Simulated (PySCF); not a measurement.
# HBS (hydrogen boron sulfide): CCSDT/STO-6G

What is the vertical singlet–triplet gap of HBS (hydrogen boron sulfide) at CCSDT/STO-6G? 

Program for the calculation: PySCF 2.14.0.

29 further runs of the same task are left out: 15 that didn't finish, 14 set aside as unsound or not needed.

### Step 1. The molecule

HBS has 3 atoms, charge 0, and is taken as a singlet. SMILES: `B=S`. Geometry: relaxed at GFN2-xTB.

Bond lengths: B1–S2 1.592 Å, B1–H3 1.144 Å. Angles: S2–B1–H3 179.9°.

### Step 2. A single-point energy at CCSDT/STO-6G

Contents of calc.py:

```python
from pyscf import gto, cc

mol = gto.M(
    atom='''
B     -0.077535    -0.030425     0.269362
S      0.747047     0.276864    -2.607180
H     -0.669530    -0.246439     2.337799
''',
    basis='sto-6g',
    unit='bohr',
    max_memory=1860,
    spin=0,
    verbose=4,
)

calc0 = mol.RHF()
calc0.conv_tol = 1e-10
calc0.kernel()
if not calc0.converged:
    calc0 = calc0.newton().run(calc0.mo_coeff, calc0.mo_occ)

mycc = cc.CCSDT(calc0, frozen=6)
mycc.kernel()
e_tot = mycc.e_tot
print('E = %.10f Eh' % e_tot)
```

The run is started by

```
OMP_NUM_THREADS=1 python calc.py
```

The log of the run:

```text
PySCF version 2.14.0

[INPUT] num. atoms = 3
[INPUT] num. electrons = 22
[INPUT] charge = 0
[INPUT] spin (= nelec alpha-beta = 2S) = 0
[INPUT] symmetry False subgroup None
[INPUT] Mole.unit = bohr
[INPUT] Symbol           X                Y                Z      unit          X                Y                Z       unit  Magmom
[INPUT]  1 B     -0.041029755049  -0.016100216642   0.142540231888 AA   -0.077535000000  -0.030425000000   0.269362000000 Bohr   0.0
[INPUT]  2 S      0.395320247886   0.146510119324  -1.379660240766 AA    0.747047000000   0.276864000000  -2.607180000000 Bohr   0.0
[INPUT]  3 H     -0.354300018027  -0.130409902682   1.237109954512 AA   -0.669530000000  -0.246439000000   2.337799000000 Bohr   0.0

nuclear repulsion = 32.0014506942498
number of shells = 9
number of NR pGTOs = 90
number of NR cGTOs = 15
basis = sto-6g
ecp = {}

[... 35 lines left out ...]
converged SCF energy = -421.365813141999
[... 16 lines left out ...]
WARN: A large `blksize` is being used, which may cause large memory consumption
[... 3 lines left out ...]
WARN: A large `blksize_oovv` is being used, which may cause large memory consumption
[... 3 lines left out ...]
WARN: A large `blksize_oooo` is being used, which may cause large memory consumption
[... 13 lines left out ...]
Init t2, MP2 energy = -421.469862399760  E_corr(MP2) -0.104049257761
[... 14 lines left out ...]
RCCSDT converged
[... 3 lines left out ...]
E = -421.4857731147 Eh
```

It took 0.99 s on 1 thread of Arm Neoverse V1, shared host; peak memory 0.12 GiB.

### Step 3. The triplet at the same level

Contents of calc.py:

```python
from pyscf import gto, scf, cc

mol = gto.M(
    atom='''
B   -0.041030  -0.016100   0.142540
S    0.395320   0.146510  -1.379660
H   -0.354300  -0.130410   1.237110
''',
    verbose=3,
    charge=0,
    spin=2,
    max_memory=1860,
    basis='sto-6g',
)

mf = scf.UHF(mol)
mf.conv_tol = 1e-10
mf.kernel()
if not mf.converged:
    mf = mf.newton().run(mf.mo_coeff, mf.mo_occ)

mycc = cc.CCSDT(mf, frozen=6)
mycc.kernel()
energy = mycc.e_tot
print('E(%s) = %.9f' % ('CCSDT', energy))
```

The run is started by

```
OMP_NUM_THREADS=1 python calc.py
```

The log of the run:

```text
WARN: HOMO 0.180085262083334 >= LUMO -0.302148001816117

converged SCF energy = -421.221831142619  <S^2> = 2.012943  2S+1 = 3.0086163
_make_eris_incore_UCCSDT

WARN: A large `blksize_v_aaa` is being used, which may cause large memory consumption
      for storing contraction intermediates. If memory is sufficient, consider using
      `pyscf.cc.uccsdt_highm.UCCSDT` instead.

WARN: A large `blksize_v_aab` is being used, which may cause large memory consumption
      for storing contraction intermediates. If memory is sufficient, consider using
      `pyscf.cc.uccsdt_highm.UCCSDT` instead.

UCCSDT converged
E(UCCSDT) = -421.2951859223945   E_corr = -0.0733547797757307
E_corr(same-spin) = -0.0065954444474892
E_corr(oppo-spin) = -0.0667593353282415
E(CCSDT) = -421.295185922
```

It took 1.2 s on 1 thread of Arm Neoverse V1, shared host; peak memory 0.1 GiB.

### Step 4. What came out

Level: CCSDT/STO-6G, 6 core orbitals frozen.

| quantity | value |
| --- | --- |
| singlet: total energy | -421.48577 Eh |
| singlet: dipole moment (Hartree–Fock density) | 0.92 D |
| singlet: HOMO energy (Hartree–Fock orbitals) | -8.02 eV |
| singlet: LUMO energy (Hartree–Fock orbitals) | 7.71 eV |
| singlet: HOMO–LUMO gap (Hartree–Fock orbitals) | 15.73 eV |
| singlet: correlation energy (6 core orbitals frozen) | -120.0 mEh |
| singlet: T1 diagnostic | 0.024 |
| triplet: total energy | -421.29519 Eh |
| triplet: dipole moment (Hartree–Fock density) | 0.61 D |
| triplet: HOMO energy (Hartree–Fock orbitals) (highest over α and β) | -4.24 eV |
| triplet: LUMO energy (Hartree–Fock orbitals) (lowest over α and β) | 3.57 eV |
| triplet: correlation energy (6 core orbitals frozen) | -73.4 mEh |
| triplet: ⟨S²⟩ of the reference determinant | 2.013 |
| triplet: T1 diagnostic | 0.027 |
| vertical energy of the triplet above the singlet | 5.186 eV |

**Reading.** At this shape the triplet lies 5.19 eV (500 kJ/mol) above the singlet. In a minimal basis such a difference can be off by several eV, whatever the method. The T1 diagnostic (singlet) of 0.024 is above the customary mark for such species, so a single reference may not serve.
